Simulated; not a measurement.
## Molecular dynamics of BH4NO

input.yaml

```yaml
crystal:
  periodic: [false, false, false]
  atoms:
    - { symbol: B, position_ang: [0.034874, -0.036452, -0.120116] }
    - { symbol: H, position_ang: [-0.124666, 0.538997, 0.944622] }
    - { symbol: "N", position_ang: [1.296891, 0.019064, -0.749096] }
    - { symbol: H, position_ang: [1.489714, -0.438165, -1.642509] }
    - { symbol: H, position_ang: [2.089189, 0.523862, -0.356707] }
    - { symbol: O, position_ang: [-0.985284, -0.741851, -0.729957] }
    - { symbol: H, position_ang: [-1.807718, -0.712155, -0.212737] }
basis:
  gaussian: { orbitals: def2-SVP }
hamiltonian:
  xc: blyp
  dispersion: d4
md:
  timestep: 2.0
  n_steps: 40
  ensemble: nve
  temperature: 1000.0
  initial_velocities: maxwell_boltzmann
  seed: 682727
```

Run as:

```bash
$ dft run input.yaml --threads 1 --pin off --max-ram 2048MiB --backend cpu --events-out ev --progress --plain --runs-dir out
```

It starts from a relaxed structure.

Output, in part (step lines, the closing report, with atoms numbered from 0):

```
md step     0: t =     0.00 fs  T =  1000.0 K  F+E_penalty+E_count = -4276.53022649 eV  E_kin = 0.646300 eV  conserved = -4275.88392650 eV  (26 SCF iters)
[... lines left out ...]
Total energy: -4276.25682633 eV, -157.1495398166 hartree
Atom 0 at     0.037070     0.005350    -0.144779 Å, force    -2.194618     0.448245     1.695841 eV/Å
Atom 1 at    -0.223745     0.683951     0.900061 Å, force     0.519558    -0.509449    -0.681161 eV/Å
Atom 2 at     1.257893    -0.013771    -0.736268 Å, force     4.494445     0.028583    -2.082571 eV/Å
Atom 3 at     1.579046    -0.495393    -1.642872 Å, force    -1.152374     0.564325     1.574776 eV/Å
Atom 4 at     2.110864     0.444581    -0.344226 Å, force    -0.994666    -0.147682    -0.124136 eV/Å
Atom 5 at    -0.959064    -0.728890    -0.726045 Å, force    -0.501225    -0.623144    -0.494612 eV/Å
Atom 6 at    -1.717447    -0.918353    -0.156155 Å, force    -0.171120     0.239121     0.111863 eV/Å
Dipole moment:     0.189758    -0.050624     0.013722 e Å
```

The steps, from the saved trajectory:

| time (fs) | T (K) | potential energy less start (eV) | conserved less start (meV/atom) |
| --- | --- | --- | --- |
| 0 | 1000 | 0.000 | 0.00 |
| 2 | 634 | 0.532 | 42.23 |
| 4 | 865 | 0.344 | 36.61 |
| 6 | 356 | 0.739 | 46.08 |
| 8 | 754 | 0.415 | 36.57 |
| 10 | 387 | 0.651 | 36.43 |
| 12 | 557 | 0.302 | 2.24 |
| 14 | 320 | 0.544 | 15.01 |
| 16 | 207 | 0.637 | 17.82 |
| 18 | 491 | 0.344 | 2.18 |
| 20 | 420 | 0.594 | 31.25 |
| 22 | 658 | 0.406 | 26.50 |
| 24 | 232 | 0.755 | 36.99 |
| 26 | 636 | 0.430 | 27.90 |
| 28 | 445 | 0.552 | 27.64 |
| 30 | 674 | 0.249 | 5.53 |
| 32 | 692 | 0.300 | 14.33 |
| 34 | 512 | 0.451 | 19.37 |
| 36 | 771 | 0.177 | 4.20 |
| 38 | 476 | 0.639 | 42.90 |
| 40 | 861 | 0.250 | 22.89 |
| 42 | 367 | 0.673 | 37.61 |
| 44 | 743 | 0.354 | 26.89 |
| 46 | 429 | 0.564 | 27.81 |
| 48 | 454 | 0.385 | 4.56 |
| 50 | 386 | 0.502 | 15.02 |
| 52 | 400 | 0.503 | 16.39 |
| 54 | 607 | 0.264 | 1.35 |
| 56 | 313 | 0.683 | 34.17 |
| 58 | 637 | 0.374 | 19.91 |
| 60 | 258 | 0.705 | 32.25 |
| 62 | 619 | 0.406 | 22.76 |
| 64 | 437 | 0.559 | 27.90 |
| 66 | 561 | 0.308 | 3.45 |
| 68 | 342 | 0.548 | 17.47 |
| 70 | 382 | 0.528 | 18.38 |
| 72 | 754 | 0.170 | 1.50 |
| 74 | 600 | 0.486 | 32.49 |
| 76 | 864 | 0.232 | 20.61 |
| 78 | 449 | 0.587 | 33.03 |
| 80 | 790 | 0.274 | 19.75 |

All steps were run. The conserved energy wandered by up to 46.1 meV per atom (net 19.7 meV per atom), which is poor conservation. Over the second half the temperature averaged 0.54 of the 1000 K drawn at the start: a run that starts near a minimum puts about half its kinetic energy into the potential. A step of 2 fs is long for free X–H stretches (periods near 10 fs) and can bias their spread and the temperature. A run of 0.08 ps of so small a system gives no equilibrium averages.

The same pairs are bonded in the first frame and the last. Pairs count as bonded within 1.25 times the sum of covalent radii (0.12 Å more for H–H).

Last frame:

```xyz
7
Properties=species:S:1:pos:R:3
B 0.037 0.005 -0.145
H -0.224 0.684 0.900
N 1.258 -0.014 -0.736
H 1.579 -0.495 -1.643
H 2.111 0.445 -0.344
O -0.959 -0.729 -0.726
H -1.717 -0.918 -0.156
```

Time of the run: 50 s on 1 thread of Arm Neoverse V1, with other jobs on the host, peak memory 0.098 GiB.
